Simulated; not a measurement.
Input for the program: R-CCSD(T)/aug-cc-pVTZ on C2H2 (SMILES C#C) with ghost functions, monomers drawn apart or pushed together.

Input:
```yaml
crystal:
  periodic: [false, false, false]
  atoms:
    - {symbol: C, position_ang: [-0.43737409, 0.42783225, -1.03061636]}
    - {symbol: C, position_ang: [-0.04093733, 0.04010681, 0.03031240]}
    - {symbol: H, position_ang: [-0.79032340, 0.77302012, -1.97158665]}
    - {symbol: H, position_ang: [0.30879242, -0.30193930, 0.97438525]}
basis:
  gaussian:
    orbitals: aug-cc-pVTZ
    ghost_atoms:
      - {symbol: N, position_ang: [0.50188672, -0.49293007, 5.02379182]}
      - {symbol: N, position_ang: [0.57552593, -0.56386774, 3.93803977]}
magnetization: {spin_polarized: false}
correlation: {method: ccsd_t, electrons: outside_noble_gas}
scf: {lower_state_search: off}
```

Program output:

```
WARN dft: RAYON_NUM_THREADS=1 ignored (pool sized by the plan → 1); use --threads N
Functional definition: HF
these checks for a lower state are left out or cut short: stability, starts, cluster_reference, orbital_swaps, neighbouring_geometries, increment
integrals: 1.21 GiB planned
1340 factors; integrals over basis functions are off by at most 9.7e-4 eV
mean field: 0.53 GiB planned
mean field evaluation 1: about -2089.5647 eV, gradient 2.5e1 eV
mean field evaluation 2: about -2089.5661 eV, gradient 2.5e1 eV
mean field evaluation 4: about -2091.2015 eV, gradient 1.8e0 eV
mean field evaluation 8: about -2091.2129 eV, gradient 4.5e-5 eV
mean field -2091.21285178 eV, -76.8506548278 hartree, gradient 9.2e-7 eV, S^2 0.000000; 0 other end points of the search recorded, 0 dependent functions left out
2 core orbitals not correlated
reference -2091.21285178 eV, -76.8506548278 hartree; 5, 5 occupied and 223, 223 virtual orbitals, 1340 factors
second order -8.51951373 eV of doubles, -0.00000000 eV of singles
coupled cluster: 1.38 GiB planned
cycle   1  -8.50990496 eV  change    9.6e-3 eV  update   7.1e-2
cycle   2  -8.76927959 eV  change   -2.6e-1 eV  update   2.2e-2
cycle   3  -8.82825114 eV  change   -5.9e-2 eV  update   1.1e-2
cycle   4  -8.83032942 eV  change   -2.1e-3 eV  update   3.0e-3
cycle   5  -8.83224753 eV  change   -1.9e-3 eV  update   8.4e-4
cycle   6  -8.83241508 eV  change   -1.7e-4 eV  update   2.1e-4
cycle   7  -8.83247022 eV  change   -5.5e-5 eV  update   4.8e-5
cycle   8  -8.83249849 eV  change   -2.8e-5 eV  update   1.6e-5
cycle   9  -8.83249998 eV  change   -1.5e-6 eV  update   4.5e-6
perturbative correction -0.45525094 eV, -0.0167301636 hartree
Total energy: -2100.50060270 eV, -77.1919733788 hartree
Checks for a lower state left out: stability, starts, cluster_reference, orbital_swaps, neighbouring_geometries, increment
```

The run converged.

Cost: around 6 core-minutes (rough).
